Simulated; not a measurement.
Input file:

```yaml
crystal:
  periodic: [false, false, false]
  atoms:
    - {symbol: B, position_ang: [0.000000, 0.000000, 0.000000]}
    - {symbol: Ga, position_ang: [0.000000, 0.000000, 2.772800]}
basis:
  gaussian: {orbitals: 6-31G, fitting: {mean_field: def2-universal-jkfit}}
total_charge: 1
magnetization: {spin_polarized: false, initial_magnetization: 1}
correlation: {active_space: {window: {electrons: 1, orbitals: 2}, fixed_orbitals: true}}
output: {forces: true}
```

```sh
$ dft run in.yaml --threads 1 --pin off --events-out ev --progress --plain --max-ram 2393MiB
```

Log:

```
341 factors; integrals over basis functions are off by at most 2.8e-3 eV
mean field evaluation 1: about -52986.7162 eV, gradient 4.2e0 eV
mean field evaluation 2: about -52986.8985 eV, gradient 2.6e0 eV
mean field evaluation 4: about -52987.0146 eV, gradient 4.9e-1 eV
mean field evaluation 8: about -52960.2919 eV, gradient 2.5e1 eV
mean field evaluation 16: about -52966.8275 eV, gradient 2.1e-5 eV
mean field evaluation 32: about -52986.5470 eV, gradient 3.9e-1 eV
mean field evaluation 64: about -52986.7397 eV, gradient 4.0e0 eV
mean field -52987.02248588 eV, -1947.2371604624 hartree, gradient 1.0e-6 eV, S^2 0.750000; 11 other end points of the search recorded, 0 dependent functions left out
reference -52987.02248588 eV, -1947.2371604624 hartree; 18, 17 occupied and 20, 21 virtual orbitals, 341 factors
state -52987.02248588 eV, -1947.2371604624 hartree
the calculation of the forces begins
WARN: the results are in doubt because the space or a class takes a part of the degenerate orbitals at -4.9318 eV
Total energy: -52987.02248588 eV, -1947.2371604624 hartree
Atom 0 at     0.000000     0.000000     0.000000 Å, force    -0.000000    -0.000000    -0.332468 eV/Å
Atom 1 at     0.000000     0.000000     2.772800 Å, force     0.000000     0.000000     0.332468 eV/Å
Dipole moment:    -0.000000    -0.000000    -0.454685 e Å
In doubt: the space or a class takes a part of the degenerate orbitals at -4.9318 eV
```

The active space holds one configuration alone, so it describes no static correlation.

Natural occupations: 1.0000 0.0000.

Forces (eV/Å):
```
B    0.000  0.000 -0.332
Ga   0.000  0.000  0.332
```

Ran on 1 thread of AMD EPYC 7B13, shared host: 1.5 s wall, 0.18 GiB peak host memory.
